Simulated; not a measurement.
Input:

Input:
```yaml
crystal:
  periodic: [false, false, false]
  atoms:
    - {symbol: F, position_ang: [0.03923562, 1.10057360, -0.27954166]}
    - {symbol: O, position_ang: [-0.01962367, 0.00815420, 0.59730772]}
    - {symbol: F, position_ang: [-0.02179237, -1.10782178, -0.25139853]}
basis:
  gaussian:
    orbitals: cc-pVTZ-DK
magnetization: {spin_polarized: false}
correlation: {method: ccsd_t, electrons: outside_noble_gas}
```

Q: Predict the final energy.

A: -274.57515 Eh (X2C-CCSD(T)/cc-pVTZ-DK). The basis has 90 functions.
